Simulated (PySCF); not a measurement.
Structure problem from calculated spectra and properties.

Formula: C4H5N.

* UV, first state: lowest singlet excitation: 7.09 eV (175 nm, f = 0.002) [TDDFT B3LYP/def2-SVPD]
* XPS: C1s 291.5 (×2), C1s 292.1, C1s 292.3, N1s 404.8 eV [ΔSCF SCAN, pcX-2 on the ionised atom, pcseg-1 elsewhere, spin-free X2C]
* Dipole: 4.35 D [B3LYP/def2-SVPD]
* Rotational structure: rotational constants A, B, C: 16.007, 3.526, 3.341 GHz [GFN2-xTB]
* Polarisability: 49.0 au [B3LYP/def2-SVPD]
* UV, strongest line: among the 8 lowest singlet transitions: S5 at 8.30 eV (149 nm, f = 0.083) [TDDFT B3LYP/def2-SVPD]
* Triplet: lowest triplet excitation (Tamm–Dancoff): 6.25 eV [TDA B3LYP/def2-SVPD]

Electronic properties: PySCF, gas phase, density fitting. Levels stand in brackets. Isolated species at its GFN2-xTB geometry, gas phase.

**Question.** What is the compound? Reason from the data.

**Answer.** Numbering: `[N:1]#[C:2][CH:3]1[CH2:4][CH2:5]1`. Its formula, C4H5N, gives 3 degrees of unsaturation: 1 ring and 2 π bonds in the structure found. The core levels belong to: C1s 291.5 eV, three-membered-ring carbon [C4/C5]; C1s 292.1 eV, nitrile carbon [C2]; C1s 292.3 eV, sp3 carbon next to a nitrile [C3]; N1s 404.8 eV, nitrile nitrogen [N1]. The optimised geometry has point group Cs and is an asymmetric top. Structure: `N#CC1CC1`. Computed isomers that give other values at the same levels: `C/C=C\C#N` (rotational constant A: 12.224 GHz; this holds for the one conformer computed); `C/C=C/C#N` (rotational constant A: 38.716 GHz; this holds for the one conformer computed); `C=CCC#N` (rotational constant A: 18.064 GHz; this holds for the one conformer computed). The assignments are read from this structure; whether some other isomer fits the data as well wasn't checked.

Timing: 5 timed runs behind this (inputs of 10 atoms) took 6.7 to 14 s of wall time each (median 8.5 s), on one thread (processor not recorded). Among them: TDDFT B3LYP/def2-SVPD, 8.5 s.
